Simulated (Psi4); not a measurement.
# C4H8S2 (1,3-dithiane) at B3LYP/6-31G(d) (Cartesian functions)

Aim: the vertical singlet–triplet gap of C4H8S2 (1,3-dithiane) at B3LYP/6-31G* (Cartesian functions), from 2 runs. 

Program for the calculation: Psi4 1.11.

1 further run of the same task is left out (set aside as unsound or not needed). Runs told in other sessions of the task aren't counted.

### Step 1. The system as given

The species is C4H8S2 (14 atoms), meant as a singlet with charge 0. SMILES: `C1CSCSC1`. The coordinates come from a PBE0-D4/def2-TZVP relaxation. This is one conformer, not always the lowest.

Bond lengths: C1–C2 1.519 Å, C2–S3 1.805 Å, S3–C4 1.798 Å, C4–S5 1.798 Å, C1–C6 1.519 Å, S5–C6 1.805 Å, C1–H7 1.093 Å, C1–H8 1.097 Å, C2–H9 1.096 Å, C2–H10 1.092 Å, C4–H11 1.094 Å, C4–H12 1.091 Å, C6–H13 1.092 Å, C6–H14 1.096 Å. Some angles: C1–C2–S3 114.2°, C2–C1–C6 113.4°, C2–S3–C4 98.6°, S3–C4–S5 115.1°, C4–S5–C6 98.6°, C1–C6–S5 114.2°, C1–C2–H9 110.5°, C1–C2–H10 110.6°, S3–C2–H9 109.0°, S3–C2–H10 104.9°.

### Step 2. The energy at B3LYP/6-31G(d) (Cartesian functions)

File job.inp:

```
memory 2.2 GB

molecule {
  C
  C 1 1.519078
  S 2 1.804571 1 114.23269
  C 3 1.798364 2 98.55358 1 58.39864
  S 4 1.798365 3 115.14727 2 -60.2457
  C 1 1.519074 2 113.39725 3 -65.77486
  H 1 1.09324 6 109.65724 5 -57.16678
  H 1 1.096883 7 107.5584 6 117.43685
  H 2 1.095565 1 110.52611 7 -179.51067
  H 2 1.091843 9 107.24087 1 -120.63167
  H 4 1.093546 3 109.82728 2 64.33496
  H 4 1.090624 11 108.1774 5 116.19801
  H 6 1.091851 1 110.5984 7 60.90288
  H 6 1.095562 13 107.24073 1 -120.58678
  symmetry c1
}

set {
  basis                6-31G*
  puream               false
  e_convergence        1e-09
  d_convergence        1e-08
  scf_type             pk
  dft_radial_points    99
  dft_spherical_points 590
}

e_tot, wfn = energy('b3lyp', return_wfn=True)
oeprop(wfn, 'MULLIKEN_CHARGES', 'QUADRUPOLE', 'MAYER_INDICES', title='B3LYP')
print_variables()
```

Started as:

```sh
$ psi4 -n 1 job.inp job.out
```

job.out, cut to the lines that bear on the results:

```text
[...]
  Running in c1 symmetry.
[...]
  Nuclear repulsion =  379.740404474606294
[...]
  Multiplicity = 1
[...]
  Nalpha       = 32
  Nbeta        = 32
[...]
    Number of basis functions: 114
[...]
   @RKS iter   1:  -953.28739297490029    3.10620e-02   6.90765e-03 DIIS/ADIIS
[...]
   @RKS iter  12:  -953.61965091603383   -3.41061e-13   1.84982e-09 DIIS
[...]
    Orbital Energies [Eh]
    ---------------------
    Doubly Occupied:
       1A    -88.870795     2A    -88.870793     3A    -10.238107
       4A    -10.217892     5A    -10.217886     6A    -10.198133
       7A     -7.933190     8A     -7.933188     9A     -5.898233
      10A     -5.898207    11A     -5.894747    12A     -5.894735
      13A     -5.887524    14A     -5.887517    15A     -0.852454
      16A     -0.774195    17A     -0.769580    18A     -0.636408
      19A     -0.632600    20A     -0.561803    21A     -0.487377
      22A     -0.460825    23A     -0.437770    24A     -0.436388
      25A     -0.409758    26A     -0.382345    27A     -0.374421
      28A     -0.360479    29A     -0.312329    30A     -0.308544
      31A     -0.231695    32A     -0.215546
[...]
  @RKS Final Energy:  -953.61965091603383
   => Energetics <=
    Nuclear Repulsion Energy =            379.7404044746062937
    One-Electron Energy =               -2065.9140019517853943
    Two-Electron Energy =                 793.9890009252133041
    DFT Exchange-Correlation Energy =     -61.4350543640679945
    Empirical Dispersion Energy =           0.0000000000000000
    VV10 Nonlocal Energy =                  0.0000000000000000
    Total Energy =                       -953.6196509160338337
[...]
 Multipole Moments:
 ------------------------------------------------------------------------------------
     Multipole            Electronic (a.u.)      Nuclear  (a.u.)        Total (a.u.)
 ------------------------------------------------------------------------------------
 L = 1.  Multiply by 2.5417464519 to convert [e a0] to [Debye]
 Dipole X            :         -0.2245151            0.4609297            0.2364145
 Dipole Y            :         -5.7145323            6.5715037            0.8569714
 Dipole Z            :          1.4058603           -1.4952211           -0.0893608
 Magnitude           :                                                    0.8934636
 L = 2.  Multiply by 1.3450342976 to convert [e a0^2] to [Debye ang]
 Quadrupole XX       :       -189.2669256          150.2069639          -39.0599617
 Quadrupole XY       :        100.8181687         -101.9725956           -1.1544269
[...]
  Mulliken Charges: (a.u.)
   Center  Symbol    Alpha    Beta     Spin     Total
       1     C     3.12678  3.12678  0.00000 -0.25356
       2     C     3.20942  3.20942  0.00000 -0.41885
       3     S     7.93985  7.93985  0.00000  0.12029
       4     C     3.28040  3.28040  0.00000 -0.56081
       5     S     7.93986  7.93986  0.00000  0.12029
       6     C     3.20942  3.20942  0.00000 -0.41884
       7     H     0.41409  0.41409  0.00000  0.17182
       8     H     0.42683  0.42683  0.00000  0.14634
       9     H     0.41753  0.41753  0.00000  0.16495
      10     H     0.40958  0.40958  0.00000  0.18084
      11     H     0.40351  0.40351  0.00000  0.19297
[...]
```

Run time: 34 s. Hardware: 1 thread of INTEL XEON PLATINUM 8581C at 2.10GHz (Emerald Rapids), shared host; peak memory 0.85 GiB.

### Step 3. The triplet: energy and gradient at UB3LYP/6-31G(d) (Cartesian functions)

File c4h8s2.xyz:

```xyz
14
C4H8S2
C      1.256860     0.040180    -0.196830
C      0.416360     1.305280    -0.170760
S     -1.126430     1.188800    -1.099580
C     -1.858430    -0.204000    -0.228720
S     -0.906090    -1.728350    -0.288060
C      0.600660    -1.134640     0.508000
H      1.481600    -0.230780    -1.231840
H      2.209460     0.251520     0.304210
H      0.189930     1.594840     0.861300
H      0.957770     2.135640    -0.628470
H     -2.054570     0.070550     0.811470
H     -2.814020    -0.410640    -0.712050
H      1.269940    -1.997210     0.521250
H      0.376950    -0.881190     1.550100
```

File calc.py:

```python
import psi4

psi4.set_memory(2200000000)
psi4.set_num_threads(1)
psi4.set_output_file('c4h8s2.out', False)

with open('c4h8s2.xyz') as f:
    atoms = ''.join(f.readlines()[2:])
geom = psi4.geometry('0 3\n' + atoms + 'symmetry c1')

options = {'reference': 'uks', 'puream': False, 'e_convergence': 1e-09, 'd_convergence': 1e-08, 'scf_type': 'pk', 'dft_radial_points': 99, 'dft_spherical_points': 590, 'maxiter': 100}
psi4.set_options(options)

energy_value, wavefunction = psi4.gradient("b3lyp/6-31G*", molecule=geom, return_wfn=True)
psi4.oeprop(wavefunction, "WIBERG_LOWDIN_INDICES", "QUADRUPOLE", "LOWDIN_CHARGES", title="B3LYP")
print('gradient / Eh bohr^-1')
print(energy_value.np.round(6))
print(f'energy = {wavefunction.energy():.10f} Eh')
```

Started as:

```sh
$ python calc.py
```

c4h8s2.out, cut to the lines that bear on the results:

```text
[...]
  Running in c1 symmetry.
[...]
  Nuclear repulsion =  379.740440734128413
[...]
  Multiplicity = 3
[...]
  Nalpha       = 33
  Nbeta        = 31
[...]
    Number of basis functions: 114
[...]
   @UKS iter   1:  -953.06840308722519    2.50053e-01   7.32367e-03 ADIIS/DIIS
[...]
   @UKS iter  16:  -953.43860863078737   -1.81899e-12   5.38804e-09 DIIS
[...]
   @S^2 Observed:                2.005894517E+00
[...]
  @UKS Final Energy:  -953.43860863078737
   => Energetics <=
    Nuclear Repulsion Energy =            379.7404407341284127
    One-Electron Energy =               -2065.0437785965232251
    Two-Electron Energy =                 793.2872570874396843
    DFT Exchange-Correlation Energy =     -61.4225278558322643
    Empirical Dispersion Energy =           0.0000000000000000
    VV10 Nonlocal Energy =                  0.0000000000000000
    Total Energy =                       -953.4386086307873711
  UHF NO Occupations:
  HONO-2 :   31  A 1.9989663
  HONO-1 :   32  A 1.0000000
[...]
  -Total Gradient:
     Atom            X                  Y                   Z
    ------   -----------------  -----------------  -----------------
       1       -0.009662404541    -0.001568043701    -0.003011332039
       2       -0.003532683297    -0.000181294920    -0.010466364676
       3       -0.004725331356    -0.046209761040     0.053396902437
       4        0.035894020723    -0.010119382059    -0.046120149739
       5       -0.013193315765     0.065892510445     0.022212689688
       6       -0.003115391777    -0.005710586222    -0.008926647791
       7       -0.001311722899     0.000650375835     0.002697093761
       8       -0.005226875981    -0.000151650854     0.000874083288
       9        0.000615231847     0.001000882474    -0.003826279313
      10       -0.000190150806    -0.000358388598     0.001560206398
      11        0.006718330257    -0.002040837622    -0.009158417951
      12       -0.002878305965     0.000448567729     0.002395160983
[...]
```

The script printed:

```text
gradient / Eh bohr^-1
[[-0.009662 -0.001568 -0.003011]
 [-0.003533 -0.000181 -0.010466]
 [-0.004725 -0.04621   0.053397]
 [ 0.035894 -0.010119 -0.04612 ]
 [-0.013193  0.065893  0.022213]
 [-0.003115 -0.005711 -0.008927]
 [-0.001312  0.00065   0.002697]
 [-0.005227 -0.000152  0.000874]
 [ 0.000615  0.001001 -0.003826]
 [-0.00019  -0.000358  0.00156 ]
 [ 0.006718 -0.002041 -0.009158]
 [-0.002878  0.000449  0.002395]
 [-0.000296  0.001074  0.001161]
 [ 0.000897 -0.002728 -0.002792]]
energy = -953.4386086308 Eh
```

It took 76 s on 1 thread of INTEL XEON PLATINUM 8581C at 2.10GHz (Emerald Rapids), shared host; peak memory 0.85 GiB.

### Step 4. Summary of results

At B3LYP/6-31G* (Cartesian functions):

```
                                        quantity          value
                           singlet: total energy  -953.61965 Eh
                          singlet: dipole moment         2.27 D
                            singlet: HOMO energy       -5.87 eV
                            singlet: LUMO energy        0.59 eV
                          singlet: HOMO–LUMO gap        6.46 eV
                           triplet: total energy  -953.43861 Eh
                          triplet: dipole moment         2.76 D
     triplet: HOMO energy (highest over α and β)       -1.12 eV
                                   triplet: ⟨S²⟩          2.006
               triplet: largest force on an atom     3.639 eV/Å
vertical energy of the triplet above the singlet       4.926 eV
```

**Reading.** At this shape the triplet lies 4.93 eV (475 kJ/mol) above the singlet. Mulliken charges (singlet) run from -0.56 on C4 to +0.21 on H12; they depend strongly on the basis.
